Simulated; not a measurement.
Input:

```yaml
crystal:
  periodic: [false, false, false]
  atoms:
    - { symbol: B, position_ang: [-0.26799, 0.093569, 0.214639] }
    - { symbol: H, position_ang: [0.829574, -0.377976, 1.27075] }
    - { symbol: O, position_ang: [1.306527, -0.026054, 0.390249] }
    - { symbol: H, position_ang: [1.798307, -0.671808, -0.172264] }
    - { symbol: H, position_ang: [-0.479517, 0.03037, -0.976575] }
basis:
  gaussian: { orbitals: def2-mTZVP }
hamiltonian:
  xc: r2scan
  dispersion: d4
md:
  timestep: 0.5
  n_steps: 200
  ensemble: nve
  temperature: 100.0
  initial_velocities: maxwell_boltzmann
  seed: 10676
```

Launched with:

```bash
$ dft run input.yaml --threads 1 --pin off --max-ram 2048MiB --backend cpu --events-out ev --progress --plain --runs-dir out
```

Hardware: 1 thread of Arm Neoverse V1, on a shared host.

Problem. Roughly how long does this run take, and how much memory?

Solution. 4.3 min, with a peak of 0.095 GiB, for 201 ionic steps.
